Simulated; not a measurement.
**Zr3As: from a trial structure to a relaxed crystal**

All numbers below come from DFT PBE, scalar-relativistic, plane waves, PAW. Cutoff 420 eV, Γ-centred k mesh, Gaussian smearing, no spin polarisation in the final step.

The start puts Zr3As on the sites of a reported Cu3Pd cell (P4/mmm, No. 123), with As in place of Pd, Zr in place of Cu, at a guessed volume.

```yaml
crystal:
  lattice:
    - [4.06490, 0.00000, 0.00000]
    - [0.00000, 4.06490, 0.00000]
    - [0.00000, 0.00000, 4.02311]
  atoms:
    - { symbol: Zr, position: [0.00000, 0.50000, 0.50000] }
    - { symbol: Zr, position: [0.50000, 0.00000, 0.50000] }
    - { symbol: Zr, position: [0.50000, 0.50000, 0.00000] }
    - { symbol: As, position: [0.00000, 0.00000, 0.00000] }
```

Cell and atoms relax at zero pressure; the relaxation can't lower the symmetry of the start. After a coarse first stage the cell is made exact in the group found at 0.06 Å.

The zero of energy is the elements' standard structures at the same level; no fitted shifts are applied.

(1) Describe the relaxed structure.

(2) What are its volume, energy, density and gap?

Answers

(1) It ends in Pm-3m (No. 221). The result has the Cu3Au (L1_2) structure. Conventional cell: a = 4.324 Å. Around Zr lie 4 As at 3.06 Å and 8 Zr at 3.06 Å; around As lie 12 Zr at 3.06 Å.

Space group Pm-3m (No. 221). a = 4.324 Å, b = 4.324 Å, c = 4.324 Å, α = 90.00°, β = 90.00°, γ = 90.00°
| atom | site | symmetry | x | y | z |
| --- | --- | --- | --- | --- | --- |
| Zr | 3c | 4/mm.m | 0.0000 | 0.5000 | 0.5000 |
| As | 1a | m-3m | 0.0000 | 0.0000 | 0.0000 |

(2) The volume per atom is 20.22 Å³, the density is 7.16 g/cm³ and the energy over the elements is -0.42 eV/atom. The gap on the 12×12×12 mesh is 0 eV (a metal).

The final run used a 12×12×12 mesh on its 4-atom cell and 0.10 eV smearing. The k mesh leaves about 4 meV/atom of noise in metals. A structure relaxed within its symmetry needn't be a true minimum.

Cost: 3 runs of about 1.5 core-minutes in all, on Intel Xeon Platinum 8259CL (Skylake/Cascade Lake) (shared hosts).